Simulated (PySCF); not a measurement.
Compound: 3-chloropropanoic acid, C3H5ClO2.
Numbering: `[O:1]=[C:2]([OH:3])[CH2:4][CH2:5][Cl:6]` (hydrogens: H7 on O3; H8, H9 on C4; H10, H11 on C5)

Geometry (PBE0-D3(BJ)/def2-SVP, Å), atoms numbered from 1 in this order:
```
atom  x, y, z in Å
O1     1.4142    0.6010    0.8597
C2     1.1223   -0.1584   -0.0267
O3     2.0030   -0.9901   -0.5925
C4    -0.2473   -0.2916   -0.6350
C5    -1.2533    0.6052    0.0503
Cl6   -2.8593    0.4476   -0.7120
H7     2.8523   -0.8372   -0.1495
H8    -0.5559   -1.3479   -0.5865
H9    -0.1754   -0.0527   -1.7087
H10   -1.3605    0.3476    1.1119
H11   -0.9536    1.6590   -0.0112
```

Theory: PySCF 2.14.0, density-fitted response routines, TDDFT B3LYP/def2-SVPD, vertical, gas phase, core orbitals frozen in the response.

Transition dipole moments from the ground state, in atomic units and in the frame of the coordinates above (overall signs are arbitrary), for the states with f of 0.002 or more among the lowest 6:

```
state  E (eV)      μx     μy      μz
   S4   7.216  -0.515  0.119  -0.064
   S6   7.356  -0.354  0.073  -0.036
```

What oscillator strength does each state have?

f = (2/3) ΔE |μ|² with ΔE in hartree (27.2114 eV).

```csv
state,|μ|² (au),|μ| (D),f
S4,0.283,1.35,0.050
S6,0.132,0.92,0.024
```

Which bond between heavy atoms lies closest to the direction of the S4 transition dipole?

C2–C4 and C5–Cl6, at 25° from it; next C2–O3 and C4–C5 at 43°.

What angle do the transition dipoles of S4 and S6 make?

|cos θ| = |μa·μb| / (|μa| |μb|) = 1.00, so θ ≈ 2° (taken between 0 and 90°, since the signs are arbitrary).

What peak molar absorption coefficient would the strongest computed level give as a lone Gaussian band 0.4 eV wide at half height?

ε(max) = 2.175×10⁸ f / FWHM, with the width in cm⁻¹. S4: 2.175×10⁸ × 0.0500 / 3226 ≈ 3400 L mol⁻¹ cm⁻¹.

Time: 32 s wall. Hardware: Arm Neoverse N1, one thread, no GPU, on a shared host.

One conformer stands for the species.
